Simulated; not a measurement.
The input (input.yaml):

```yaml
crystal:
  periodic: [false, false, false]
  atoms:
    - { symbol: Si, position_ang: [0.05493, 0.075835, -0.329687] }
    - { symbol: F, position_ang: [0.000473, 0.015671, 2.466095] }
    - { symbol: H, position_ang: [1.424169, 0.002406, -0.928495] }
    - { symbol: H, position_ang: [-0.699679, 1.23771, -0.892804] }
    - { symbol: H, position_ang: [-0.689604, -1.194706, -0.59942] }
    - { symbol: O, position_ang: [-0.053557, -0.053056, 3.81172] }
    - { symbol: H, position_ang: [-0.549733, -0.884961, 3.931091] }
magnetization:
  spin_polarized: true
  initial_magnetization: 1
basis:
  gaussian: { orbitals: def2-SVP }
hamiltonian:
  xc: b3lyp
relax:
  f_tol: 0.03
  max_steps: 50
```

Run as:

```bash
$ dft run input.yaml --threads 2 --pin off --max-ram 3072MiB --backend cpu --events-out ev --progress --plain --runs-dir out
```

Hardware: 2 threads of Arm Neoverse V1 (shared host).

Roughly how long does this run take, and how much memory?

120 s, with a peak of 0.16 GiB, for 33 ionic steps.
